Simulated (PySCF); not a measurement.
Isomers of C4H3ClS, one GFN2-xTB conformer each. Single-point energies are computed at PBE0/pcSseg-1 (PySCF, gas phase, no added dispersion term), electronic only.

| SMILES | GFN2-xTB relative energy (kJ/mol) |
| --- | --- |
| Clc1ccsc1 | 0.0 |
| Clc1cccs1 | 10.5 |

Q: What does PBE0/pcSseg-1 give for the same structures?

A: 
```json
{"SMILES": "Clc1ccsc1", "PBE0/pcSseg-1 E (Eh)": "-1012.07455", "PBE0/pcSseg-1 (kJ/mol)": "0.0", "GFN2-xTB (kJ/mol)": "0.0", "point group": "Cs"}
{"SMILES": "Clc1cccs1", "PBE0/pcSseg-1 E (Eh)": "-1012.07101", "PBE0/pcSseg-1 (kJ/mol)": "9.3", "GFN2-xTB (kJ/mol)": "10.5", "point group": "Cs"}
```

Both levels put the same isomer lowest. Neighbours about 10 kJ/mol apart or less (Clc1ccsc1 and Clc1cccs1) can change places with a better method, another conformer or zero-point energy.

Q: Which frontier levels, dipoles and rotational constants go with these structures?

A: 
```csv
SMILES,"HOMO (eV, PBE0/pcSseg-1)",LUMO (eV),dipole (D),"A, B, C (MHz)"
Clc1ccsc1,-7.04,-0.75,1.34,"7225, 1512, 1250"
Clc1cccs1,-6.86,-0.75,1.62,"5388, 1881, 1394"
```

Q: As an exercise, what shares would exp(−E/RT) give at 2000 K from these electronic energies alone (no entropy, no degeneracies)?

A: RT = 16.629 kJ/mol: Clc1ccsc1 63.6 %, Clc1cccs1 36.4 %.

Of two timed runs behind this (PBE0/pcSseg-1 NMR shielding; inputs of 9 atoms), the shorter needed 11 s of wall time and the longer 15 s, on one thread of Intel Xeon at 2.3 GHz (where recorded). Some hosts were shared, so the times are rough.
